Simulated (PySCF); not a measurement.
Acetic acid, C₂H₄O₂, SMILES CC(=O)O, point group Cs.

Level: B3LYP/pcSseg-1 in PySCF (density fitting, grid level 2); geometry and Hessian at that level, cubic constants and property derivatives from steps of ±0.6 along each species' dimensionless normal coordinates, second-order vibrational perturbation theory. The parent has the commonest isotopes.

Equilibrium geometry (Å):

| atom | x | y | z |
| --- | --- | --- | --- |
| C1 | -0.9576 | -0.0850 | -0.0279 |
| C2 | 0.4843 | 0.3411 | 0.0284 |
| O3 | 0.8869 | 1.4693 | 0.1603 |
| O4 | 1.3216 | -0.7205 | -0.0890 |
| H5 | -1.1690 | -0.7898 | 0.7832 |
| H6 | -1.1565 | -0.6042 | -0.9712 |
| H7 | -1.6012 | 0.7905 | 0.0607 |
| H8 | 2.2278 | -0.3638 | -0.0427 |

(1) Give the equilibrium and ground-state rotational constants (MHz) of parent; ²H at 5; ²H at 8; ²H at 5, ²H at 6, ²H at 7; ²H at 7; ¹⁸O at 3; ²H at 5, ²H at 6.

(2) How is the parent's vibrational correction B0 − Be made up?

(3) And its quartic centrifugal distortion constants from the harmonic force field?

A mode lies under 250 cm⁻¹, where this perturbation treatment is rough. Internal rotors are held in one well.

Results:

(1) 
```csv
species,Ae,Be,Ce,A0,B0,C0,Δ0 (u Å²),harmonic ZPE (cm⁻¹)
parent,11333,9443.6,5321.3,11246,9378,5278.5,-3.086,13471
²H at 5,11083,8789.3,5130.2,10993,8737.9,5088.4,-4.492,12794
²H at 8,11176,8973.4,5135.7,11103,8903.4,5095.1,-3.090,12723
"²H at 5, ²H at 6, ²H at 7",10574,7813.7,4758.5,10492,7761.5,4723.5,-6.288,11395
²H at 7,11185,8795,5078.8,11106,8725.8,5041.4,-3.177,12771
¹⁸O at 3,10784,9258.3,5140.4,10689,9205.2,5099.7,-3.082,13434
"²H at 5, ²H at 6",10845,8215.5,4962.1,10753,8170.6,4922.6,-6.189,12108
```

Δ0 = Ic − Ia − Ib from the ground-state constants.

(2) 
```csv
axis,harmonic,Coriolis,cubic,total (MHz)
a,25.3,-63.9,-48.5,-87
b,21.7,-23.7,-63.6,-65.6
c,3.82,-6.83,-39.8,-42.8
```

(3) Asymmetric top, A reduction, IIIr representation: ΔJ = 9.13 kHz, ΔJK = -2.99 kHz, ΔK = -5.3 kHz, δJ = 0.671 kHz, δK = 7.49 kHz.

Run time: the PySCF run behind this (8 atoms in its input) needed 22 min (wall time) on one thread of Arm Neoverse V1, with a peak memory of 0.52 GiB. The host was shared, so the time is rough.
